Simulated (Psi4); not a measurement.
# Two attempts at C2H3O (SMILES [CH2]C=O)

Aim: a single-point energy of C2H3O at USCS-MP2/aug-cc-pVDZ (density fitting).

Program for the calculation: Psi4 1.11.

## Step 1: The molecule

The species is C2H3O (6 atoms), typed as a doublet with charge 0. As SMILES, `[CH2]C=O`. The coordinates come from a PBE0-D4/def2-TZVP relaxation.

Bond lengths: C1–C2 1.420 Å, C2–O3 1.226 Å, C1–H4 1.083 Å, C1–H5 1.083 Å, C2–H6 1.106 Å. Angles: C1–C2–O3 123.0°, C1–C2–H6 116.8°, O3–C2–H6 120.2°, C2–C1–H4 119.2°, C2–C1–H5 121.2°, H4–C1–H5 119.6°.

## Step 2: Try one

Input file calc.py:

```python
import psi4

psi4.set_memory(1600000000)
psi4.set_num_threads(1)
psi4.core.set_output_file('run.log', False)

mol = psi4.geometry("""
0 2
C
C 1 1.420244
O 2 1.226257 1 123.029
H 1 1.083457 2 119.22229 3 0.00638
H 1 1.083402 4 119.62554 2 -179.99155
H 2 1.106215 3 120.19056 1 -179.99925
""")

options = {'basis': 'aug-cc-pVDZ', 'reference': 'rhf', 'scf_type': 'df', 'freeze_core': True, 'mp2_type': 'df'}
psi4.set_options(options)

E = psi4.energy("scs-mp2")
print(f'scs-mp2 energy: {E:.10f} Eh')
for k, v in sorted(psi4.core.scalar_variables().items()):
    print(f'{k:45s} {v:18.10f}')
```

Run with:

```sh
$ python calc.py
```

run.log:

```text
=> Loading Basis Set <=

    Name: AUG-CC-PVDZ
    Role: ORBITAL
    Keyword: BASIS

         ---------------------------------------------------------
                                   SCF
                              RHF Reference
                        1 Threads,   1525 MiB Core
         ---------------------------------------------------------

  ==> Geometry <==

    Molecular point group: c1
    Full point group: C1

    Geometry (in Angstrom), charge = 0, multiplicity = 2:

       Center              X                  Y                   Z               Mass
    ------------   -----------------  -----------------  -----------------  -----------------
         C            0.000003008721     0.359553719590    -1.192191985969    12.000000000000
         C            0.000003008721     0.359553719590     0.228052014031    12.000000000000
         O            0.000003008721    -0.668533765246     0.896439890621    15.994914619570
         H           -0.000102282154    -0.586014104481    -1.721134846629     1.007825032230
         H           -0.000032641987     1.286725262534    -1.752649675976     1.007825032230
         H            0.000015524897     1.347115755605     0.726482401438     1.007825032230

  Running in c1 symmetry.

  Rotational constants: A =      2.25529  B =      0.38517  C =      0.32898 [cm^-1]
  Rotational constants: A =  67611.94252  B =  11547.00577  C =   9862.63092 [MHz]
  Nuclear repulsion =   63.819197854670485

  Charge       = 0
  Multiplicity = 2
  Electrons    = 23
  Nalpha       = 12
  Nbeta        = 11

  ==> Algorithm <==

  SCF Algorithm Type is DF.
  DIIS enabled.
  MOM disabled.
  Fractional occupation disabled.
  Guess Type is SAD.
  Energy threshold   = 1.00e-08
  Density threshold  = 1.00e-08
  Integral threshold = 1.00e-12

  ==> Primary Basis <==

  Basis Set: AUG-CC-PVDZ
    Blend: AUG-CC-PVDZ
    Number of shells: 42
    Number of basis functions: 96
    Number of Cartesian functions: 102
    Spherical Harmonics?: true
    Max angular momentum: 2
```

Standard output:

```text
Traceback (most recent call last):
  File "calc.py", line 20, in <module>
    E = psi4.energy("scs-mp2")
RuntimeError:
Fatal Error: RHF: RHF reference is only for singlets.
```

Wall time 1.7 s (1 thread of AMD EPYC 7R43 (Zen 3), shared host); peak memory 0.16 GiB.

## Step 3: Reading the log

The input was rejected.

The telling line is `Fatal Error: RHF: RHF reference is only for singlets.`. To mend it: reference UHF in place of RHF.

## Step 4: Try two

Input file calc.py:

```python
import psi4

psi4.set_memory('1600 MB')
psi4.set_num_threads(1)
psi4.core.set_output_file('psi4.out', False)

geom = psi4.geometry("""
0 2
C
C 1 1.420244
O 2 1.226257 1 123.029
H 1 1.083457 2 119.22229 3 0.00638
H 1 1.083402 4 119.62554 2 -179.99155
H 2 1.106215 3 120.19056 1 -179.99925
""")

psi4.set_options({
    'basis': 'aug-cc-pVDZ',
    'reference': 'uhf',
    'scf_type': 'df',
    'freeze_core': True,
    'mp2_type': 'df',
})

e, wfn = psi4.energy('scs-mp2', molecule=geom, return_wfn=True)
print('E =', round(e, 9))
```

Run with:

```sh
$ python calc.py
```

psi4.out:

```text
=> Loading Basis Set <=

    Name: AUG-CC-PVDZ
    Role: ORBITAL
    Keyword: BASIS

         ---------------------------------------------------------
                                   SCF
                              UHF Reference
                        1 Threads,   1525 MiB Core
         ---------------------------------------------------------

  ==> Geometry <==

    Molecular point group: c1
    Full point group: C1

    Geometry (in Angstrom), charge = 0, multiplicity = 2:

[... 93 lines left out ...]
                           Total Energy        Delta E     RMS |[F,P]|
[... 6 lines left out ...]
   @DF-UHF iter   5:  -152.31966517924869   -1.75372e-03   2.10169e-04 ADIIS/DIIS
[... 5 lines left out ...]
   @DF-UHF iter  11:  -152.32267625408747   -5.46196e-07   1.65909e-06 DIIS
[... 5 lines left out ...]
  Energy and wave function converged.
[... 43 lines left out ...]
    Final Occupation by Irrep:
[... 37 lines left out ...]
 Dipole X            :          0.0000764           -0.0001119           -0.0000355
[... 74 lines left out ...]
  E_CONVERGENCE                 => 1e-06           !
[... 69 lines left out ...]
  R_CONVERGENCE                 => (empty)
[... 35 lines left out ...]
	Computing MP2 energy using SCF MOs (Canonical MP2)...
	==============================================================================
	Nuclear Repulsion Energy (a.u.)    :    63.81919785467048
	SCF Energy (a.u.)                  :  -152.32267630667235
	REF Energy (a.u.)                  :  -152.32267630667235
	Alpha-Alpha Contribution (a.u.)    :    -0.05872862158228
	Alpha-Beta Contribution (a.u.)     :    -0.31822677757174
	Beta-Beta Contribution (a.u.)      :    -0.04956225781640
	Scaled_SS Correlation Energy (a.u.):    -0.03609695979956
	Scaled_OS Correlation Energy (a.u.):    -0.38187213308609
	SCS-MP2 Total Energy (a.u.)        :  -152.74064539955799
	SOS-MP2 Total Energy (a.u.)        :  -152.70454843975844
	SCSN-MP2 Total Energy (a.u.)       :  -152.51326825441404
	SCS-MP2-VDW Total Energy (a.u.)    :  -152.78415202166352
	SOS-PI-MP2 Total Energy (a.u.)     :  -152.76819379527279
	MP2 Correlation Energy (a.u.)      :    -0.42651765697043
	MP2 Total Energy (a.u.)            :  -152.74919396364277
	==============================================================================

	total time  =          3 seconds =       0.05 minutes
```

The script printed:

```text
E = -152.7406454
```

Wall time 8.7 s (1 thread of AMD EPYC 7R43 (Zen 3), shared host); peak memory 0.54 GiB.

## Step 5: Results

At USCS-MP2/aug-cc-pVDZ (density fitting):

```
                                                  quantity          value
                                              total energy  -152.74065 Eh
HOMO energy (Hartree–Fock orbitals) (highest over α and β)      -11.43 eV
 LUMO energy (Hartree–Fock orbitals) (lowest over α and β)        0.94 eV
               correlation energy (3 core orbitals frozen)     -418.0 mEh
                                                      ⟨S²⟩          0.911
```

What this shows: ⟨S²⟩ is 0.91 where a pure doublet has 0.75: the reference is spin-contaminated.
